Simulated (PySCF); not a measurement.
Metal–ligand bonds in Zn(OCH3)1–Y. All species are isolated molecules in the gas phase. One relaxed conformer stands for each flexible species; it need not be the lowest. Multiplicities are imposed; where one is given, others were not computed. Strings in code marks are SMILES.

Level of theory: PBE-D3(BJ)/def2-TZVP // BP86-D3(BJ)/def2-SVP run with PySCF. 

A: Y = Cl ([Zn(OCH3)(Cl)])
B: Y = Br ([Zn(OCH3)(Br)])
C: ligand Y removed as a radical ([Zn(OCH3)], neutral doublet)

A design calls for the lowest charge on the central atom (meta-Löwdin) in this set. Which member fits?

C (0.62 e); next is B (1.18 e).
